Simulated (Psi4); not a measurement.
# [CH3]− (SMILES [CH3-]) at CCSD/def2-TZVP (density fitting with cc-pvtz-jkfit, sweep point 4)

What is the vertical ionisation energy of [CH3]− at CCSD/def2-TZVP (density fitting with cc-pvtz-jkfit, sweep point 4)? 

Program for the calculation: Psi4 1.11.

2 further runs of the same task are left out: 2 set aside as unsound or not needed.

### Step 1. Starting point

The species is [CH3]− (4 atoms), meant as a singlet with charge -1. SMILES: `[CH3-]`. Geometry: relaxed at PBE0-D4/def2-TZVPD.

Bond lengths: C1–H2 1.111 Å, C1–H3 1.111 Å, C1–H4 1.111 Å. Angles: H2–C1–H3 104.7°, H2–C1–H4 104.7°, H3–C1–H4 104.7°.

### Step 2. The energy at CCSD/def2-TZVP (density fitting with cc-pvtz-jkfit, sweep point 4)

job.in reads:

```
memory 1600 mb

molecule molecule1 {
  -1 1
  C     -0.146350    -0.155270     0.261210
  H      0.134550     0.900100     0.465250
  H     -0.783290    -0.107350    -0.647820
  H      0.795090    -0.637480    -0.078660
  symmetry c1
}

set basis def2-TZVP
set reference rhf
set puream true
set scf_type df
set num_frozen_docc 1
set df_basis_scf cc-pvtz-jkfit

energy_value, wavefunction = energy("ccsd", return_wfn=True)
```

Command:

```sh
$ psi4 job.in job.out -n 1
```

job.out:

```text
[...]
  Running in c1 symmetry.
[...]
  Nuclear repulsion =    9.475665225726113
[...]
  Multiplicity = 1
[...]
  Nalpha       = 5
  Nbeta        = 5
[...]
    Number of basis functions: 49
[...]
   @DF-RHF iter   1:   -39.35076029251125   -4.67710e-01   1.06117e-02 ADIIS/DIIS
[...]
   @DF-RHF iter  10:   -39.51353488960636   -4.87432e-12   5.99971e-09 DIIS
[...]
    Orbital Energies [Eh]
    ---------------------
    Doubly Occupied:
       1A    -10.902655     2A     -0.599503     3A     -0.232513
       4A     -0.232509     5A     -0.020393
[...]
  @DF-RHF Final Energy:   -39.51353488960636
   => Energetics <=
    Nuclear Repulsion Energy =              9.4756652257261127
    One-Electron Energy =                 -74.0032552761166471
    Two-Electron Energy =                  25.0140551607841601
    Total Energy =                        -39.5135348896063689
[...]
 Multipole Moments:
 ------------------------------------------------------------------------------------
     Multipole            Electronic (a.u.)      Nuclear  (a.u.)        Total (a.u.)
 ------------------------------------------------------------------------------------
 L = 1.  Multiply by 2.5417464519 to convert [e a0] to [Debye]
 Dipole X            :         -0.1467070            0.4383497            0.2916427
 Dipole Y            :         -0.1556264            0.4650670            0.3094406
 Dipole Z            :          0.2618182           -0.7823950           -0.5205769
 Magnitude           :                                                    0.6721675
[...]
      * MP2 total energy                      =  -39.710997786485549
[...]
      * CCSD total energy                     =  -39.728645888945366
[...]
```

Run time: 4.2 s. Hardware: 1 thread of Intel Xeon at 2.70GHz, shared host; peak memory 0.26 GiB.

### Step 3. Doublet neutral CH3

input.dat reads:

```
memory 1600 mb

molecule {
  0 2
  C     -0.146350    -0.155270     0.261210
  H      0.134550     0.900100     0.465250
  H     -0.783290    -0.107350    -0.647820
  H      0.795090    -0.637480    -0.078660
  symmetry c1
}

set {
  reference uhf
  puream true
  scf_type df
  num_frozen_docc 1
  df_basis_scf cc-pvtz-jkfit
  maxiter 100
}

E, wfn = energy("ccsd/def2-TZVP", return_wfn=True)
print_variables()
```

Command:

```sh
$ psi4 -i input.dat -o output.dat -n 1
```

output.dat:

```text
[...]
  Running in c1 symmetry.
[...]
  Nuclear repulsion =    9.475665225726113
[...]
  Multiplicity = 2
[...]
  Nalpha       = 5
  Nbeta        = 4
[...]
    Number of basis functions: 49
[...]
   @DF-UHF iter   1:   -39.52512664151038   -6.42077e-01   4.36208e-03 DIIS/ADIIS
[...]
   @DF-UHF iter  12:   -39.55628415210866   -8.24230e-13   2.77207e-09 DIIS
[...]
   @S^2 Observed:                7.582170046E-01
[...]
    Orbital Energies [Eh]
    ---------------------
    Alpha Occupied:
       1A    -11.254893     2A     -0.948012     3A     -0.550290
       4A     -0.550286     5A     -0.445786
    Alpha Virtual:
       6A      0.155725     7A      0.227954     8A      0.227955
       9A      0.314586    10A      0.314587    11A      0.325056
      12A      0.420026    13A      0.629722    14A      0.629726
      15A      0.669733    16A      0.785068    17A      0.785069
      18A      0.930196    19A      1.125092    20A      1.125093
      21A      1.588540    22A      1.720245    23A      1.738530
      24A      1.738533    25A      1.811083    26A      1.973897
[...]
  @DF-UHF Final Energy:   -39.55628415210866
   => Energetics <=
    Nuclear Repulsion Energy =              9.4756652257261127
    One-Electron Energy =                 -71.1550946675674396
    Two-Electron Energy =                  22.1231452897326690
    Total Energy =                        -39.5562841521086597
  UHF NO Occupations:
  HONO-2 :    3  A 1.9987885
  HONO-1 :    4  A 1.9983123
[...]
 Multipole Moments:
 ------------------------------------------------------------------------------------
     Multipole            Electronic (a.u.)      Nuclear  (a.u.)        Total (a.u.)
 ------------------------------------------------------------------------------------
 L = 1.  Multiply by 2.5417464519 to convert [e a0] to [Debye]
 Dipole X            :         -0.3231224            0.4383497            0.1152273
 Dipole Y            :         -0.3428104            0.4650670            0.1222566
 Dipole Z            :          0.5767186           -0.7823950           -0.2056764
 Magnitude           :                                                    0.2655688
[...]
      * MP2 total energy                      =  -39.707044059589641
[...]
      * CCSD total energy                     =  -39.728934010808182
[...]
```

Run time: 6.6 s. Hardware: 1 thread of Intel Xeon at 2.70GHz, shared host; peak memory 0.26 GiB.

### Step 4. Results

Level: CCSD/def2-TZVP (density fitting with cc-pvtz-jkfit, sweep point 4), 1 core orbital frozen.

| quantity | value |
| --- | --- |
| singlet [CH3]−: total energy | -39.72865 Eh |
| singlet [CH3]−: HOMO energy (Hartree–Fock orbitals) | -0.55 eV |
| singlet [CH3]−: LUMO energy (Hartree–Fock orbitals) | 10.05 eV |
| singlet [CH3]−: HOMO–LUMO gap (to an unbound level, set by the basis) | 10.60 eV |
| singlet [CH3]−: correlation energy (1 core orbital frozen) | -215.1 mEh |
| singlet [CH3]−: T1 diagnostic | 0.008 |
| doublet neutral CH3: total energy | -39.72893 Eh |
| doublet neutral CH3: HOMO energy (Hartree–Fock orbitals) (highest over α and β) | -12.13 eV |
| doublet neutral CH3: LUMO energy (Hartree–Fock orbitals) (lowest over α and β) | 2.30 eV |
| doublet neutral CH3: correlation energy (1 core orbital frozen) | -172.7 mEh |
| doublet neutral CH3: ⟨S²⟩ of the reference determinant | 0.758 |
| doublet neutral CH3: T1 diagnostic | 0.014 |
| vertical detachment energy (to the doublet neutral) | -0.008 eV |

The species is unbound against losing an electron at this level, by 0.01 eV (−0.2 kcal/mol); missing correlation or diffuse functions can give that sign where the real anion is bound.
